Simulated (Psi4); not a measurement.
**revPBE/cc-pVDZ run of CH6N2 (methylhydrazine)**

Aim: the vertical singlet–triplet gap of CH6N2 (methylhydrazine) at revPBE/cc-pVDZ, from 2 runs. 

Program for the calculation: Psi4 1.11.

1 further run of the same task is left out (it didn't finish).

### Step 1. The structure to begin with

CH6N2: 9 atoms, total charge 0, spin state singlet. As SMILES, `CNN`. The shape is that of a PBE0-D4/def2-TZVP optimisation. This is one conformer, not always the lowest.

Bond lengths: C1–N2 1.445 Å, N2–N3 1.412 Å, C1–H4 1.102 Å, C1–H5 1.093 Å, C1–H6 1.091 Å, N2–H7 1.015 Å, N3–H8 1.017 Å, N3–H9 1.011 Å. Some angles: C1–N2–N3 110.6°, C1–N2–H7 109.7°, N3–N2–H7 111.5°, N2–C1–H4 114.0°, N2–C1–H5 108.8°, N2–C1–H6 109.0°, N2–N3–H8 112.5°, N2–N3–H9 108.7°, H4–C1–H5 108.3°, H4–C1–H6 107.9°.

### Step 2. The energy at revPBE/cc-pVDZ

job.py reads:

```python
import psi4

psi4.set_memory('1600 MB')
psi4.set_num_threads(1)
psi4.set_output_file('output.dat', False)

molecule = psi4.geometry("""
C     -0.632300     0.772800    -0.416900
N      0.617000     0.174400    -0.007000
N      0.386900    -0.878100     0.905200
H     -1.339400     0.063700    -0.877000
H     -0.423200     1.566400    -1.138500
H     -1.118900     1.213000     0.454700
H      1.126500    -0.146800    -0.824300
H      0.164900    -1.755100     0.439600
H      1.218500    -1.010300     1.464200
symmetry c1
""")

psi4.set_options({
    'basis': 'cc-pVDZ',
    'puream': True,
    'e_convergence': 1e-09,
    'd_convergence': 1e-08,
    'scf_type': 'pk',
    'dft_radial_points': 99,
    'dft_spherical_points': 590,
})

energy_value, wavefunction = psi4.energy('revpbe', return_wfn=True)
print('E =', round(energy_value, 9))
for k, v in sorted(psi4.core.scalar_variables().items()):
    print(f'{k:45s} {v:18.10f}')
```

Run with:

```
python job.py
```

output.dat:

```text
[...]
  Running in c1 symmetry.
[...]
  Nuclear repulsion =   84.563479744097521
[...]
  Multiplicity = 1
[...]
  Nalpha       = 13
  Nbeta        = 13
[...]
    Number of basis functions: 72
[...]
   @RKS iter   1:  -150.76415021426084   -3.58974e-02   1.18278e-02 ADIIS/DIIS
[...]
   @RKS iter  11:  -151.12948314537189   -4.06430e-12   4.94111e-09 DIIS
[...]
    Orbital Energies [Eh]
    ---------------------
    Doubly Occupied:
       1A    -14.007216     2A    -14.001855     3A     -9.910568
       4A     -0.873530     5A     -0.702151     6A     -0.571290
       7A     -0.456573     8A     -0.432016     9A     -0.385484
      10A     -0.341135    11A     -0.323444    12A     -0.193364
      13A     -0.171403
[...]
  @RKS Final Energy:  -151.12948314537189
   => Energetics <=
    Nuclear Repulsion Energy =             84.5634797440975206
    One-Electron Energy =                -371.1576380861707207
    Two-Electron Energy =                 156.9429109620547820
    DFT Exchange-Correlation Energy =     -21.4782357653534390
    Empirical Dispersion Energy =           0.0000000000000000
    VV10 Nonlocal Energy =                  0.0000000000000000
    Total Energy =                       -151.1294831453718928
[...]
 Multipole Moments:
 ------------------------------------------------------------------------------------
     Multipole            Electronic (a.u.)      Nuclear  (a.u.)        Total (a.u.)
 ------------------------------------------------------------------------------------
 L = 1.  Multiply by 2.5417464519 to convert [e a0] to [Debye]
 Dipole X            :          1.3555541           -1.0950102            0.2605440
 Dipole Y            :         -0.4975991            0.0165727           -0.4810264
 Dipole Z            :          0.8772282           -1.3188372           -0.4416091
 Magnitude           :                                                    0.7030563
[...]
```

Standard output:

```text
E = -151.129483145
CURRENT ENERGY                                   -151.1294831454
CURRENT REFERENCE ENERGY                         -151.1294831454
DD SOLVATION ENERGY                                 0.0000000000
DFT FUNCTIONAL TOTAL ENERGY                      -151.1294831454
DFT TOTAL ENERGY                                 -151.1294831454
DFT VV10 ENERGY                                     0.0000000000
DFT XC ENERGY                                     -21.4782357654
GRID ELECTRONS ALPHA                               13.0000003337
GRID ELECTRONS BETA                                13.0000003337
GRID ELECTRONS TOTAL                               26.0000006674
NUCLEAR REPULSION ENERGY                           84.5634797441
ONE-ELECTRON ENERGY                              -371.1576380862
PCM POLARIZATION ENERGY                             0.0000000000
PE ENERGY                                           0.0000000000
SCF ITERATION ENERGY                             -151.1294831454
SCF ITERATIONS                                     11.0000000000
SCF TOTAL ENERGY                                 -151.1294831454
TWO-ELECTRON ENERGY                               156.9429109621
XC GRID RADIAL POINTS                              99.0000000000
XC GRID SPHERICAL POINTS                          590.0000000000
XC GRID TOTAL POINTS                           497561.0000000000
```

Hardware: 1 thread of AMD EPYC 7R43 (Zen 3), shared host; peak memory 0.8 GiB.

### Step 3. The triplet: energy and gradient at U-revPBE/cc-pVDZ

job.json reads:

```json
{
  "schema_name": "qcschema_input",
  "schema_version": 1,
  "molecule": {
    "schema_name": "qcschema_molecule",
    "schema_version": 2,
    "symbols": ["C", "N", "N", "H", "H", "H", "H", "H", "H"],
    "geometry": [-1.19487383, 1.46038035, -0.78782682, 1.16596102, 0.32956824, -0.01322808, 0.73113504, -1.65936851, 1.71058009, -2.53109917, 0.12037555, -1.65728981, -0.7997321, 2.960067, -2.15145319, -2.11441456, 2.29223779, 0.85925847, 2.12877648, -0.2774118, -1.55770124, 0.31161584, -3.31665832, 0.8307236, 2.30263128, -1.9091903, 2.76693699],
    "molecular_charge": 0,
    "molecular_multiplicity": 3,
    "fix_symmetry": "c1"
  },
  "driver": "gradient",
  "model": {
    "method": "revpbe",
    "basis": "cc-pVDZ"
  },
  "keywords": {
    "reference": "uks",
    "puream": true,
    "e_convergence": 1e-09,
    "d_convergence": 1e-08,
    "scf_type": "pk",
    "dft_radial_points": 99,
    "dft_spherical_points": 590,
    "maxiter": 100,
    "scf_properties": ["QUADRUPOLE", "WIBERG_LOWDIN_INDICES", "MULLIKEN_CHARGES"]
  }
}
```

Run with:

```
psi4 --qcschema job.json -n 1 --memory 1600MB
```

stdout (excerpt; [...] marks lines left out):

```text
[...]
  Running in c1 symmetry.
[...]
  Nuclear repulsion =   84.563479771098315
[...]
  Multiplicity = 3
[...]
  Nalpha       = 14
  Nbeta        = 12
[...]
    Number of basis functions: 72
[...]
   @UKS iter   1:  -150.48888237303268    2.39370e-01   1.19428e-02 ADIIS/DIIS
[...]
   @UKS iter  17:  -150.91359272730153   -8.24230e-13   3.34833e-09 DIIS
[...]
   @S^2 Observed:                2.002006850E+00
[...]
  @UKS Final Energy:  -150.91359272730153
   => Energetics <=
    Nuclear Repulsion Energy =             84.5634797710983150
    One-Electron Energy =                -369.4227207756836151
    Two-Electron Energy =                 155.2827783260261754
    DFT Exchange-Correlation Energy =     -21.3371300487423703
    Empirical Dispersion Energy =           0.0000000000000000
    VV10 Nonlocal Energy =                  0.0000000000000000
    Total Energy =                       -150.9135927273015341
[...]
 Multipole Moments:
[...]
  Mulliken Charges: (a.u.)
   Center  Symbol    Alpha    Beta     Spin     Total
       1     C     2.92958  2.95895 -0.02936  0.11147
       2     N     3.70654  3.18198  0.52456  0.11148
       3     N     3.55946  3.32303  0.23643  0.11751
       4     H     0.55998  0.42601  0.13397  0.01401
       5     H     0.53707  0.46608  0.07100 -0.00315
       6     H     0.49715  0.45742  0.03973  0.04544
       7     H     0.88892  0.37092  0.51800 -0.25984
       8     H     0.75713  0.37659  0.38054 -0.13373
       9     H     0.56416  0.43903  0.12514 -0.00319
   Total alpha = 14.00000, Total beta = 12.00000, Total charge =  0.00000
[...]
  -Total Gradient:
     Atom            X                  Y                   Z
    ------   -----------------  -----------------  -----------------
       1       -0.001530255631    -0.010434993051    -0.009160416053
       2        0.075128623606     0.014150595526    -0.060784975580
       3       -0.003750164889    -0.070356763464    -0.013759374803
       4        0.002170856901     0.013925060602     0.004707888346
       5       -0.007629727582    -0.008795453340     0.014222568484
       6        0.005218082193    -0.001550912262    -0.010006261418
       7       -0.059341502285     0.019065960972     0.049320237158
       8        0.025278863964     0.037982665971     0.032802627685
       9       -0.035543886790     0.006013852384    -0.007343071538
[...]
```

The result, in JSON:

```text
{
 "driver": "gradient",
 "model": {
  "method": "revpbe",
  "basis": "cc-pVDZ"
 },
 "success": true,
 "return_result": [-0.0015302556312468095, -0.010434993050949522, -0.009160416053435191, 0.07512862360554146, 0.014150595526453313, -0.06078497557956099, -0.003750164889013252, -0.07035676346394393, -0.013759374802564395, 0.002170856900968632, 0.013925060602382244, 0.004707888345961364, -0.007629727582068577, -0.008795453340341902, 0.014222568484448556, 0.00521808219324775, -0.0015509122620800675, -0.010006261418299106, -0.05934150228523087, 0.019065960971607024, 0.04932023715838976, 0.025278863964084165, 0.037982665970782814, 0.03280262768487799, -0.03554388679037293, 0.006013852384486526, -0.007343071538013418],
 "properties": {
  "calcinfo_nbasis": 72,
  "calcinfo_nmo": 72,
  "calcinfo_nalpha": 14,
  "calcinfo_nbeta": 12,
  "calcinfo_natom": 9,
  "nuclear_repulsion_energy": 84.56347977109832,
  "return_energy": -150.91359272730153,
  "return_gradient": [-0.0015302556312468095, -0.010434993050949522, -0.009160416053435191, 0.07512862360554146, 0.014150595526453313, -0.06078497557956099, -0.003750164889013252, -0.07035676346394393, -0.013759374802564395, 0.002170856900968632, 0.013925060602382244, 0.004707888345961364, -0.007629727582068577, -0.008795453340341902, 0.014222568484448556, 0.00521808219324775, -0.0015509122620800675, -0.010006261418299106, -0.05934150228523087, 0.019065960971607024, 0.04932023715838976, 0.025278863964084165, 0.037982665970782814, 0.03280262768487799, -0.03554388679037293, 0.006013852384486526, -0.007343071538013418],
  "scf_one_electron_energy": -369.4227207756836,
  "scf_two_electron_energy": 155.28277832602618,
  "scf_xc_energy": -21.33713004874237,
  "scf_dipole_moment": [-0.35460490824825897, 0.4677234087029867, 0.3360019803102179],
  "scf_total_energy": -150.91359272730153,
  "scf_total_gradient": [-0.0015302556312468095, -0.010434993050949522, -0.009160416053435191, 0.07512862360554146, 0.014150595526453313, -0.06078497557956099, -0.003750164889013252, -0.07035676346394393, -0.013759374802564395, 0.002170856900968632, 0.013925060602382244, 0.004707888345961364, -0.007629727582068577, -0.008795453340341902, 0.014222568484448556, 0.00521808219324775, -0.0015509122620800675, -0.010006261418299106, -0.05934150228523087, 0.019065960971607024, 0.04932023715838976, 0.025278863964084165, 0.037982665970782814, 0.03280262768487799, -0.03554388679037293, 0.006013852384486526, -0.007343071538013418],
  "scf_iterations": 17
 }
}
```

Wall time 61 s (1 thread of AMD EPYC 7R43 (Zen 3), shared host); peak memory 0.81 GiB.

### Step 4. Results

Level: revPBE/cc-pVDZ.

| quantity | value |
| --- | --- |
| singlet: total energy | -151.12948 Eh |
| singlet: dipole moment | 1.79 D |
| singlet: HOMO energy | -4.66 eV |
| singlet: LUMO energy | 1.00 eV |
| singlet: HOMO–LUMO gap | 5.67 eV |
| triplet: total energy | -150.91359 Eh |
| triplet: dipole moment | 1.72 D |
| triplet: HOMO energy (highest over α and β) | -0.14 eV |
| triplet: ⟨S²⟩ | 2.002 |
| triplet: largest force on an atom | 5.022 eV/Å |
| vertical energy of the triplet above the singlet | 5.875 eV |

What this shows: At this shape the triplet lies 5.87 eV (567 kJ/mol) above the singlet. Mulliken charges (triplet) run from -0.26 on H7 to +0.12 on N3.
